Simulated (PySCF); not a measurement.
# FCI/STO-6G run of C2H4 (ethylene)

What is the vertical singlet–triplet gap of C2H4 (ethylene) at FCI/STO-6G? 

The results are computed with PySCF 2.14.0.

6 further runs of the same task are left out: 6 set aside as unsound or not needed.

### Step 1. The structure to begin with

The species is C2H4 (6 atoms), meant as a singlet with charge 0. SMILES: `C=C`. Geometry: relaxed at GFN2-xTB.

Bond lengths: C1–C2 1.316 Å, C1–H3 1.078 Å, C1–H4 1.078 Å, C2–H5 1.078 Å, C2–H6 1.078 Å. Angles: C1–C2–H5 122.0°, C1–C2–H6 122.0°, C2–C1–H3 122.0°, C2–C1–H4 122.0°, H5–C2–H6 116.0°, H3–C1–H4 116.0°.

### Step 2. A single-point energy at FCI/STO-6G

run.py reads:

```python
from pyscf import gto, mcscf
from pyscf import fci

mol = gto.M(
    atom='''
C     -0.086880    -0.636790    -0.142220
C      0.086650     0.636720     0.142160
H      0.031180    -1.409010     0.600400
H     -0.356240    -0.969850    -1.131230
H     -0.029250     1.409080    -0.600620
H      0.354540     0.969850     1.131520
''',
    basis='sto-6g',
    max_memory=1860,
    charge=0,
    spin=0,
    verbose=3,
)

mf = mol.RHF()
mf.conv_tol = 1e-10
mf.kernel()
if not mf.converged:
    mf = mf.newton().run(mf.mo_coeff, mf.mo_occ)

cas = mcscf.CASCI(mf, mf.mo_coeff.shape[-1] - 2, (mol.nelec[0] - 2, mol.nelec[1] - 2))  # full CI above the frozen core
cas.fcisolver = fci.direct_spin0.FCI(mol)  # even spin states alone
cas.kernel()
print('<S^2> = %.4f' % cas.fcisolver.spin_square(cas.ci, cas.ncas, cas.nelecas)[0])
etot = cas.e_tot
print('Final energy', etot)
```

Command:

```
$ OMP_NUM_THREADS=1 python run.py
```

The program printed:

```text
converged SCF energy = -77.8285630841703
CASCI E = -77.9890195047961  E(CI) = -32.9982487155271  S^2 = 0.0000000
<S^2> = 0.0000
Final energy -77.98901950479612
```

Run time: 8.7 s. Hardware: 1 thread of Arm Neoverse V2, shared host; peak memory 0.3 GiB.

### Step 3. The triplet

input.py reads:

```python
from pyscf import gto, mcscf

system = gto.M(
    atom='''
C     -0.164179    -1.203359    -0.268757
C      0.163745     1.203226     0.268643
H      0.058922    -2.662643     1.134592
H     -0.673196    -1.832751    -2.137715
H     -0.055274     2.662775    -1.135007
H      0.669984     1.832751     2.138263
''',
    verbose=3,
    unit='bohr',
    spin=2,
    basis='sto-6g',
    max_memory=1860,
)

hf = system.ROHF()
hf.conv_tol = 1e-10
hf.kernel()
if not hf.converged:
    hf = hf.newton().run(hf.mo_coeff, hf.mo_occ)

cas = mcscf.CASCI(hf, hf.mo_coeff.shape[-1] - 2, (system.nelec[0] - 2, system.nelec[1] - 2))  # full CI above the frozen core
cas.fix_spin_(ss=2.0)
cas.kernel()
energy = cas.e_tot
print(f'total energy: {energy:.8f} hartree')
```

Command:

```
$ OMP_NUM_THREADS=1 python input.py
```

The program printed:

```text
converged SCF energy = -77.6882916414076
CASCI E = -77.7947522835022  E(CI) = -32.8041148666369  S^2 = 2.0000000
total energy: -77.79475228 hartree
```

It took 11 s on 1 thread of Arm Neoverse V2, shared host; peak memory 0.24 GiB.

### Step 4. What came out

At FCI/STO-6G, 2 core orbitals frozen:

```
                                            quantity         value
                               singlet: total energy  -77.98902 Eh
       singlet: dipole moment (Hartree–Fock density)        0.00 D
        singlet: HOMO energy (Hartree–Fock orbitals)      -9.12 eV
        singlet: LUMO energy (Hartree–Fock orbitals)       8.61 eV
      singlet: HOMO–LUMO gap (Hartree–Fock orbitals)      17.74 eV
singlet: correlation energy (2 core orbitals frozen)    -160.5 mEh
                               triplet: total energy  -77.79475 Eh
       triplet: dipole moment (Hartree–Fock density)        0.00 D
triplet: correlation energy (2 core orbitals frozen)    -106.5 mEh
    vertical energy of the triplet above the singlet      5.286 eV
```

At this shape the triplet lies 5.29 eV (122 kcal/mol) above the singlet. In a minimal basis such a difference can be off by several eV, whatever the method. Mulliken charges (triplet) of the mean-field density run from -0.12 on C1 to +0.06 on H4; they depend strongly on the basis.
